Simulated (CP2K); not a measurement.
# BH2SCl (SMILES SBCl) at 6 levels, part 2 of 2

CP2K 2026.2. Earlier steps stand in the parts before.

## 4. Energy and forces at CAM-B3LYP/3-21G (run 3)

Input file job.inp:

```
&GLOBAL
  PROJECT_NAME job
  RUN_TYPE ENERGY_FORCE
  PRINT_LEVEL MEDIUM
&END
&FORCE_EVAL
  METHOD QUICKSTEP
  &DFT
    BASIS_SET_FILE_NAME ./3_21g.basis
    POTENTIAL_FILE_NAME POTENTIAL
    &QS
      METHOD GAPW
      EPS_DEFAULT 1.0E-10
    &END
    &MGRID
      CUTOFF 280
      REL_CUTOFF 50
      NGRIDS 4
    &END
    &POISSON
      PERIODIC NONE
      POISSON_SOLVER MULTIPOLE
    &END
    &SCF
      SCF_GUESS ATOMIC
      EPS_SCF 1.0E-07
      MAX_SCF 100
      ADDED_MOS 10
      &DIAGONALIZATION
        ALGORITHM STANDARD
      &END
      &MIXING
        METHOD DIRECT_P_MIXING
        ALPHA 0.4
      &END
    &END
    &XC
      &XC_FUNCTIONAL
        &HYB_GGA_XC_CAM_B3LYP
        &END
      &END
      &HF
        FRACTION 1.0
        &SCREENING
          EPS_SCHWARZ 1.0E-10
        &END
        &INTERACTION_POTENTIAL
          POTENTIAL_TYPE MIX_CL
          SCALE_COULOMB 0.19
          SCALE_LONGRANGE 0.46
          OMEGA 0.33
        &END
        &MEMORY
          MAX_MEMORY 1050
        &END
      &END
    &END
    &PRINT
      &MOMENTS
        PERIODIC F
        REFERENCE COM
        MAX_MOMENT 1
      &END
      &MO ON
        ENERGIES T
        OCCUPATION_NUMBERS T
        NDIGITS 6
        &EACH
          QS_SCF 0
        &END
        ADD_LAST NUMERIC
      &END
      &LOWDIN ON
      &END
      &HIRSHFELD OFF
      &END
    &END
  &END
  &SUBSYS
    &CELL
      ABC 9.5 10 8.6
      PERIODIC NONE
    &END
    &COORD
      S     -1.294500    -0.008800    -0.323500
      B      0.402900    -0.217800     0.164700
      Cl     0.888700    -1.738900     0.868900
      H     -1.157600     1.248200    -0.777100
      H      1.210400     0.643400     0.025700
    &END
    &TOPOLOGY
      &CENTER_COORDINATES
      &END
    &END
    &KIND S
      BASIS_SET 3-21G
      POTENTIAL ALL
      LEBEDEV_GRID 194
      RADIAL_GRID 100
    &END
    &KIND B
      BASIS_SET 3-21G
      POTENTIAL ALL
      LEBEDEV_GRID 194
      RADIAL_GRID 100
    &END
    &KIND Cl
      BASIS_SET 3-21G
      POTENTIAL ALL
      LEBEDEV_GRID 194
      RADIAL_GRID 100
    &END
    &KIND H
      BASIS_SET 3-21G
      POTENTIAL ALL
      LEBEDEV_GRID 194
      RADIAL_GRID 100
    &END
  &END
  &PRINT
    &FORCES ON
    &END
  &END
&END
```

Launch:

```sh
$ OMP_NUM_THREADS=1 cp2k.psmp job.inp > job.out
```

The program printed:

```text
CP2K| version string:                                       CP2K version 2026.2
[...]
 GLOBAL| Method name                                                        CP2K
[...]
 GLOBAL| Run type                                                   ENERGY_FORCE
[...]
 DFT| Spin restricted Kohn-Sham (RKS) calculation                            RKS
 DFT| Multiplicity                                                             1
[...]
 DFT| Charge                                                                   0
[...]
 FUNCTIONAL| HYB_GGA_XC_CAM_B3LYP:
[...]
 QS| Method:                                                                GAPW
[...]
 QS| Density cutoff [a.u.]:                                                140.0
[...]
 QS| Relative density cutoff [a.u.]:                                        25.0
[...]
                             - Atoms:                                          5
[...]
                             - Spherical basis functions:                     39
[...]
 Number of electrons:                                                         40
[...]
     1 P_Mix/Diag. 0.40E+00    3.1     0.77004474      -880.6115810153 -8.81E+02
[...]
    14 DIIS/Diag.  0.48E-07    1.9     0.00000003      -880.1461736156  3.41E-13
  *** SCF run converged in    14 steps ***
[...]
  Overlap energy of the core charge distribution:               0.00000753148744
  Self energy of the core charge distribution:               -389.85920425209497
  Core Hamiltonian energy:                                   -494.89813507925265
  Hartree energy:                                             110.45215958821555
  Exchange-correlation energy:                                -12.40249743473382
  Hartree-Fock Exchange energy:                               -14.03072306379000
[...]
 ENERGY| Total FORCE_EVAL ( QS ) energy [hartree]           -880.146173615655925
 FORCES| Atomic forces [hartree/bohr]
 FORCES|   Atom     x               y               z               |f|
 FORCES|      1 -5.74160807E-03 -3.65854891E-03  1.25202002E-04   6.80931119E-03
 FORCES|      2  5.56054955E-03  9.46200921E-03 -2.36089155E-03   1.12260028E-02
 FORCES|      3  7.31703724E-03 -1.34092971E-02  6.42960762E-03   1.65737182E-02
 FORCES|      4 -3.13491566E-03  1.03445547E-02 -4.72938292E-03   1.17984986E-02
 FORCES|      5 -3.15970381E-03 -2.86699426E-03  3.42573301E-04   4.28027344E-03
 FORCES| Sum     8.41359264E-04 -1.28276346E-04 -1.92891545E-04
 FORCES| Total atomic force                                       8.72666821E-04
[...]
```

Run time: 33 s. Hardware: 1 thread of Arm Neoverse N1, shared host; peak memory 0.5 GiB.

Runs 4 to 5 aren't shown in full; the table further down has their settings and results.

## 5. A single-point energy at MP2/6-31G(d,p) (spherical functions) (run 6)

Input file qs.inp:

```
&GLOBAL
  PROJECT_NAME qs
  RUN_TYPE ENERGY
  PRINT_LEVEL MEDIUM
&END GLOBAL
&FORCE_EVAL
  METHOD QUICKSTEP
  &DFT
    BASIS_SET_FILE_NAME ./6_31gss.basis
    POTENTIAL_FILE_NAME POTENTIAL
    CHARGE 0
    MULTIPLICITY 1
    ! Quickstep
    &QS
      METHOD GAPW
      EPS_DEFAULT 1.0E-10
    &END QS
    &MGRID
      CUTOFF 280
      REL_CUTOFF 50
      NGRIDS 4
    &END MGRID
    &POISSON
      PERIODIC NONE
      POISSON_SOLVER MULTIPOLE
    &END POISSON
    ! SCF settings
    &SCF
      SCF_GUESS ATOMIC
      EPS_SCF 1.0E-07
      MAX_SCF 150
      ADDED_MOS 10
      &DIAGONALIZATION
        ALGORITHM STANDARD
      &END DIAGONALIZATION
      &MIXING
        METHOD DIRECT_P_MIXING
        ALPHA 0.4
      &END MIXING
    &END SCF
    ! exchange and correlation
    &XC
      &XC_FUNCTIONAL NONE
      &END XC_FUNCTIONAL
      ! exact exchange
      &HF
        FRACTION 1
        &SCREENING
          EPS_SCHWARZ 1.0E-10
          SCREEN_ON_INITIAL_P F
        &END SCREENING
        &INTERACTION_POTENTIAL
          POTENTIAL_TYPE COULOMB
        &END INTERACTION_POTENTIAL
        &MEMORY
          MAX_MEMORY 1050
        &END MEMORY
      &END HF
      &WF_CORRELATION
        &MP2
          METHOD DIRECT_CANONICAL
        &END MP2
        MEMORY 900
      &END WF_CORRELATION
    &END XC
    ! extra output
    &PRINT
      &MOMENTS
        PERIODIC F
        REFERENCE COM
        MAX_MOMENT 1
      &END MOMENTS
      &MO ON
        ENERGIES T
        OCCUPATION_NUMBERS T
        NDIGITS 6
        &EACH
          QS_SCF 0
        &END EACH
        ADD_LAST NUMERIC
      &END MO
      &LOWDIN ON
      &END LOWDIN
      &HIRSHFELD OFF
      &END HIRSHFELD
      &MO_MOLDEN ON
        NDIGITS 8
      &END MO_MOLDEN
    &END PRINT
  &END DFT
  &SUBSYS
    ! box in angstrom
    &CELL
      ABC [angstrom] 9.5 10 8.6
      PERIODIC NONE
    &END CELL
    &COORD
      S      3.497550     5.236550     3.930600
      B      5.194950     5.027550     4.418800
      Cl     5.680750     3.506450     5.123000
      H      3.634450     6.493550     3.477000
      H      6.002450     5.888750     4.279800
    &END COORD
    &KIND S
      BASIS_SET 6-31Gss
      POTENTIAL ALL
      LEBEDEV_GRID 194
      RADIAL_GRID 100
    &END KIND
    &KIND B
      BASIS_SET 6-31Gss
      POTENTIAL ALL
      LEBEDEV_GRID 194
      RADIAL_GRID 100
    &END KIND
    &KIND Cl
      BASIS_SET 6-31Gss
      POTENTIAL ALL
      LEBEDEV_GRID 194
      RADIAL_GRID 100
    &END KIND
    &KIND H
      BASIS_SET 6-31Gss
      POTENTIAL ALL
      LEBEDEV_GRID 194
      RADIAL_GRID 100
    &END KIND
  &END SUBSYS
&END FORCE_EVAL
```

Launch:

```sh
$ OMP_NUM_THREADS=1 cp2k.psmp qs.inp > qs.out
```

The program printed:

```text
CP2K| version string:                                       CP2K version 2026.2
[...]
 GLOBAL| Method name                                                        CP2K
[...]
 GLOBAL| Run type                                                         ENERGY
[...]
 DFT| Spin restricted Kohn-Sham (RKS) calculation                            RKS
 DFT| Multiplicity                                                             1
[...]
 DFT| Charge                                                                   0
[...]
 QS| Method:                                                                GAPW
[...]
 QS| Density cutoff [a.u.]:                                                140.0
[...]
 QS| Relative density cutoff [a.u.]:                                        25.0
[...]
                             - Atoms:                                          5
[...]
                             - Spherical basis functions:                     60
[...]
 Number of electrons:                                                         40
[...]
     1 P_Mix/Diag. 0.40E+00    5.4     0.69808868      -883.4009766978 -8.83E+02
[...]
    17 DIIS/Diag.  0.57E-07    0.4     0.00000006      -882.9073109633 -1.48E-12
  *** SCF run converged in    17 steps ***
[...]
  Overlap energy of the core charge distribution:               0.00000753148744
  Self energy of the core charge distribution:               -389.85920425209497
  Core Hamiltonian energy:                                   -499.56966691298101
  Hartree energy:                                              91.42022197004638
  Exchange-correlation energy:                                  0.00000000000000
  Hartree-Fock Exchange energy:                               -57.25934881764525
[...]
                     Mulliken Population Analysis
 #  Atom  Element  Kind  Atomic population                           Net charge
       1     S        1         16.065777                             -0.065777
       2     B        2          4.806701                              0.193299
       3     Cl       3         17.183008                             -0.183008
       4     H        4          0.928078                              0.071922
       5     H        4          1.016436                             -0.016436
 # Total charge                             40.000000                 -0.000000
[...]
  Dipole moment [Debye]
    X=  0.6653083E-01 Y=  0.1894892E+01 Z= -0.7205488E+00  Total=      2.0283569
[...]
 ENERGY| Total FORCE_EVAL ( QS ) energy [hartree]           -883.261367658510608
[...]
```

It took 16 s on 1 thread of Arm Neoverse N1, shared host; peak memory 0.45 GiB.

## 6. The series

```tsv
run	level	iteration cap	properties	energy (Eh)	dipole moment (D)	HOMO energy (eV)	LUMO energy (eV)	wall time
1	HF/3-21G	150	(lowdin, molden)	-878.606953	2.64	-11.33	2.15	10 s
2	HF/def2-SVP	100	(lowdin)	-882.657618	1.82	-10.90	2.67	18 s
3	CAM-B3LYP/3-21G	100	(lowdin)	-880.146174	2.34	-9.73	-0.18	33 s
4	PBE0/def2-SVP	40	(lowdin, molden)	-883.893016	1.61	-8.17	-1.01	11 min
5	wB97X/cc-pVDZ	50	(lowdin)	-884.502442	1.76	-10.54	1.13	3.2 min
6	MP2/6-31G** (spherical functions)	150	(lowdin, molden)	-883.261368	2.03	-10.99	2.61	16 s
```

## 7. Summary of results

The summary covers parts 1 to 2.

| quantity | value |
| --- | --- |
| run 6: total energy | -883.26137 Eh |
| run 6: dipole moment (of the density that the program reports) | 2.03 D |
| run 6: HOMO energy (Hartree–Fock orbitals) | -10.99 eV |
| run 6: LUMO energy (Hartree–Fock orbitals) | 2.61 eV |
| run 6: HOMO–LUMO gap (Hartree–Fock orbitals) | 13.60 eV |
| run 6: correlation energy | -354.1 mEh |

In words: The dipole moment (its size) runs from 1.61 D (PBE0/def2-SVP) to 2.64 D (HF/3-21G). The two ends differ in method and basis. Over runs 1, 2, 3, 4, 5 the HOMO–LUMO gap runs from 7.16 eV (PBE0/def2-SVP) to 13.57 eV (HF/def2-SVP). Exact exchange widens orbital gaps. Totals of different functionals can't be ranked against each other. All runs together took 15 min, the longest 11 min.
